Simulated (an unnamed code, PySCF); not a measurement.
Gas-phase reaction (SMILES): [SiH3][SiH3] + [H][H] (H2) -> 2 [SiH4] (SiH4); energy of full hydrogenation.

Each molecule is optimised on its own at B3LYP-D3(BJ)/def2-TZVP (unnamed code). Cores are frozen in the correlated levels unless marked. Spin-orbit coupling is left out. Non-relativistic. Basis-set limits of correlation are two-point, X^-3; Hartree-Fock from the larger set. [CCSD(T)-MP2]/basis is that difference in the basis named. Thermal terms are rigid-rotor harmonic-oscillator values from B3LYP-D3(BJ) frequencies (PySCF) at 298.15 K and 1 atm. 1 Eh = 627.5095 kcal/mol.

```csv
species,"E, RI-MP2/CBS(def2-TZVPPD,def2-QZVPPD)+[CCSD(T)-MP2]/def2-TZVPPD (unnamed code) (Eh)","E, wB97M-V/def2-TZVPD (unnamed code) (Eh)",H - E (Eh),G - E (Eh)
[SiH3][SiH3],-581.74048,-582.52104,0.05489,0.02381
[H][H] (H2),-1.17532,-1.16077,0.01336,-0.00144
[SiH4] (SiH4),-291.46147,-291.84546,0.03520,0.01198
```

Q: Work out ΔE and ΔH, ΔG, ΔS and the equilibrium constant at 298.15 K at the first level, then ΔH at the second.

A: 
1. ΔE = [2×(-291.46147)] - [(-581.74048) + (-1.17532)] = -0.00714 Eh = -4.5 kcal/mol at RI-MP2/CBS(def2-TZVPPD,def2-QZVPPD)+[CCSD(T)-MP2]/def2-TZVPPD.
2. The terms H - E add up to 0.00215 Eh, so ΔH = (-0.00714 + (0.00215))×627.5095 = -3.1 kcal/mol.
3. The terms G - E add up to 0.00159 Eh, so ΔG = -3.5 kcal/mol, and ΔS = (0.00215 - (0.00159))×627509.5/298.15 = 1.2 cal/(mol K).
4. log10 K = -ΔG/(RT ln 10) = 2.6, with RT ln 10 = 1.3642 kcal/mol.
5. At wB97M-V/def2-TZVPD the same steps give ΔE = -5.7 and ΔH = -4.4 kcal/mol, a shift of -1.3 from the first level.
6. Tabulated enthalpies of formation ([SiH3][SiH3] 19.1 kcal/mol, G2/97 table; [H][H] (H2) 0.0 kcal/mol, zero by definition; [SiH4] (SiH4) 8.2 kcal/mol, G2/97 table) give ΔH = -2.7, so the errors are -0.4 and -1.7 kcal/mol; the tables hold anharmonic motion, scalar relativity, which both levels lack, and core correlation, which the frozen-core level lacks. G2/97 and CRC values are older and not checked against later work.
